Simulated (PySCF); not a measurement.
Isomers of C5H6O. Method: PySCF 2.14.0, density-fitted response routines, TDDFT CAM-B3LYP/def2-SVPD, vertical, gas phase, core orbitals frozen in the response. Geometries: GFN2-xTB; one conformer of each isolated species. Triplets are in the Tamm–Dancoff approximation.

A. `C=CC(=O)C=C`
B. `O=C1C=CCC1`
C. `COC=C1C=C1`

Lowest singlet levels (six at most, fewer where fewer were computed) with oscillator strengths:

1. 3.90 eV (f 0.010); 5.28 eV (f 0.004); 5.83 eV (f 0.000); 5.89 eV (f 0.006); 6.32 eV (f 0.012); 6.49 eV (f 0.000); T1 2.91 eV
2. 4.01 eV (f 0.000); 6.26 eV (f 0.327); 7.02 eV (f 0.000); 7.18 eV (f 0.017); 7.64 eV (f 0.009); 7.81 eV (f 0.000); T1 3.55 eV
3. 3.41 eV (f 0.000); 5.52 eV (f 0.010); 5.60 eV (f 0.489); 6.74 eV (f 0.000); 7.08 eV (f 0.001); 7.14 eV (f 0.000); T1 2.98 eV

Question: Which spectrum belongs to which structure?

Answer: 1 = C, 2 = B, 3 = A.
- A: S1 at 3.41 eV, HOMO→LUMO (96%); Löwdin shares by element: HOMO oxygen 63%, carbon 30% or more; LUMO carbon 51% or more, oxygen 17% (atoms not listed hold the other 32%); HOMO -8.97 and LUMO -1.27 eV; point group C2v, 3 of its 6 listed states under f = 0.0005.
- B: S1 at 4.01 eV, HOMO→LUMO (93%); Löwdin shares by element: HOMO oxygen 60%, carbon 33% or more; LUMO carbon 64% or more, oxygen 19% (atoms not listed hold the other 17%); HOMO -8.63 and LUMO -0.27 eV; point group Cs, 3 of its 6 listed states under f = 0.0005.
- C: S1 at 3.90 eV, HOMO→LUMO (99%); Löwdin shares by element: HOMO carbon 60% or more, oxygen 22% (atoms not listed hold the other 18%); LUMO carbon 82% or more, hydrogen 8% or more; HOMO -6.67 and LUMO 0.51 eV; point group Cs, 2 of its 6 listed states under f = 0.0005.
B and C have S1 within 0.11 eV of each other; their strongest listed levels stand at 6.26 eV (f 0.327) and 6.32 eV (f 0.012).

Run times: 3 timed runs behind this (TDDFT CAM-B3LYP/def2-SVPD; inputs of 12 atoms) needed 19 to 55 s of wall time each, on one thread (processor not recorded).
